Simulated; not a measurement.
Input:

Input:
```yaml
crystal:
  periodic: [false, false, false]
  atoms:
    - {symbol: F, position_ang: [0.46668331, -0.01001632, -0.00626224]}
    - {symbol: H, position_ang: [-0.49180065, 0.01963215, 0.02030680]}
basis:
  gaussian:
    orbitals: def2-TZVP
hamiltonian:
  xc: b3lyp
  dispersion: d3bj
total_charge: -1
magnetization: {spin_polarized: true, initial_magnetization: 1}
relax: {f_tol: 0.002, max_steps: 150}
```

**Question.** Predict the final energy.

**Answer.** -100.40844 Eh (B3LYP-D3(BJ)/def2-TZVP). The basis has 37 functions. The energy is that of the HF⁻ doublet after relaxation, which stretches the bond far beyond its starting length. HF has no stable valence anion: def2-TZVP has no diffuse functions and confines the extra electron, so the value holds for this basis and does not describe a stable ion.
